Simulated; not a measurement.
A first try at an active-space calculation of CH4Si, SMILES C=[SiH2], using the program, Python API.

Script `cas_ch4si.py`:
```python
"""Active-space calculation on CH4Si."""

import warnings

import dft
from ase import Atoms

SETTINGS = {
    "basis_set": "def2-SVP",
}

warnings.simplefilter("ignore", dft.DeckWarning)

atoms = Atoms(["C", "Si", "H", "H", "H", "H"], positions=[
    (-0.73869, -0.54716, -0.2651),
    (0.61127, 0.45176, 0.21826),
    (-1.40851, -0.99661, 0.44813),
    (-0.96292, -0.75816, -1.29674),
    (0.95298, 0.76597, 1.60075),
    (1.54587, 1.0842, -0.7053),
])
mol = dft.Crystal.molecule_from_ase(atoms)

setup = mol.calculation()
setup = setup.basis(gaussian=SETTINGS["basis_set"])
setup = setup.correlation(active_electrons=4, active_orbitals=4)
for method in [None]:
    data = (setup if method is None else setup.correlation(method)).report
    space = data["configurations"]
    state = space["states"][0]
    print(method or "casscf", f"total {data['free_energy_ev'] / 27.211386246:.6f} Ha, active-space state {state['energy']['hartree']:.6f} Ha, mean field {data['reference_energy_ev'] / 27.211386246:.6f} Ha")
    print("  determinants", state["n_determinants"], " natural occupations", [round(n, 3) for n in space["natural_occupations"]])
print("effectively unpaired electrons, sum of min(n, 2 - n):", round(sum(min(n, 2 - n) for n in space["natural_occupations"]), 3))
```

```console
$ python cas_ch4si.py
Traceback (most recent call last):
  File "cas_ch4si.py", line 28, in <module>
    data = (setup if method is None else setup.correlation(method)).report
           ^^^^^^^^^^^^^^^^^^^^^^^^^^^^^^^^^^^^^^^^^^^^^^^^^^^^^^^^^^^^^^^
AttributeError: 'Calculation' object has no attribute 'report'
```

What is wrong, and how is it mended?

The fault: the calculation is never run. The change:

```diff
--- before
+++ after
@@ -27,3 +27,3 @@
 for method in [None]:
-    data = (setup if method is None else setup.correlation(method)).report
+    data = (setup if method is None else setup.correlation(method)).run(threads=1).report
     space = data["configurations"]
```

With that change:

Output of `python cas_ch4si.py`:
```text
casscf total -328.987121 Ha, active-space state -328.987121 Ha, mean field -328.935105 Ha
  determinants 36  natural occupations [1.973, 1.905, 0.094, 0.028]
effectively unpaired electrons, sum of min(n, 2 - n): 0.242
```

Notes:
- Total energies depend on the basis set; only differences at equal settings carry meaning.
- The geometry is a force-field or estimated start, not a minimum of this method, and the basis set is short of its limit. The active space starts as a window about the frontier orbitals and is then optimised, not chosen by chemistry.
- Run time: 1.4 s on 1 thread of Arm Neoverse V1, on a shared host, peak memory 0.16 GiB.
